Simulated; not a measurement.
in.yaml

```yaml
crystal:
  periodic: [false, false, false]
  atoms:
    - {symbol: B, position_ang: [-0.147196, -0.001795, 0.000032]}
    - {symbol: H, position_ang: [3.066565, 0.037404, -0.000663]}
    - {symbol: H, position_ang: [-0.756490, 1.024417, -0.002805]}
    - {symbol: H, position_ang: [-0.731277, -1.042564, 0.003127]}
basis:
  gaussian: {orbitals: "6-31G*"}
correlation: {active_space: {window: {electrons: 2, orbitals: 2}, states: [{multiplicity: 1, weights: [1, 1]}], root: 2}}
```

```sh
$ dft run in.yaml --threads 1 --pin off --events-out ev --progress --plain --max-ram 2393MiB
```

(1) What does the program do with this input?

## Answers

(1) Refused. The input was made wrong on purpose (root beyond the states), so the run isn't a sound calculation of what was asked.
```
Error: the active space averages no state 2, counted from zero
```

The run behind this (4 atoms in its input) lasted 0.03 s of wall time on one thread of Intel Xeon 6975P-C. The host was shared with other jobs. The program was a development build.
